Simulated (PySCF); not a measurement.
# Field gradients at the hydrogen positions

Compound: 1,2,3-pentatriene, C5H6.
Geometry (PBE0-D3(BJ)/def2-SVP, Å), atoms numbered from 1 in this order:
```xyz
11
C5H6 angstrom
C      2.9289    0.1240    0.0060
C      1.6187    0.2742   -0.0269
C      0.3546    0.4279   -0.0593
C     -0.9591    0.5736   -0.0917
C     -1.9504   -0.5414   -0.0030
H      3.6014    0.9853   -0.0640
H      3.3859   -0.8662    0.1040
H     -1.3612    1.5914   -0.1915
H     -1.4558   -1.5167    0.0969
H     -2.6213   -0.3977    0.8606
H     -2.5924   -0.5636   -0.8996
```

Level: PBE0/pcSseg-1 (PySCF, non-relativistic); Q(2H) = 0.00286 b; rigid geometry, the same for H and D, with no vibrational averaging.

Problem. Rank these positions by the coupling χzz of a deuteron there, largest first.
A. H8 (hydrogen on carbon)
B. H11 (methyl hydrogen)
C. H6 (hydrogen on carbon)

Solution. C (205 kHz), A (198 kHz), B (193 kHz).

Problem. Give the electric field gradient Vzz (the principal value of largest size), its asymmetry and the 2H coupling at each hydrogen.

Solution. 
```tsv
atom	bonded to	bond length (Å)	Vzz (au)	η	χzz (kHz)
H6	C1	1.095	0.3045	0.06	205
H7	C1	1.095	0.3046	0.06	205
H8	C4	1.099	0.2947	0.06	198
H9	C5	1.098	0.2930	0.03	197
H10	C5	1.103	0.2875	0.03	193
H11	C5	1.103	0.2875	0.03	193
```

Problem. A static deuteron (I = 1) shows a doublet split by (3/2)χ, (3/4)χ(1 + η) and (3/4)χ(1 − η) with the field along z, y and x of the gradient. What are these for H7?

Solution. With |χ| = 204.7 kHz and η = 0.060: 307, 163 and 144 kHz, to first order and without motion.

Isolated species at its PBE0-D3(BJ)/def2-SVP geometry, gas phase. With so small a basis the couplings can be 20 % off.

These values come from a run that also computed NMR shieldings. On one thread of an Arm Neoverse V1, no GPU (shared host), this took 6.3 s of wall time.
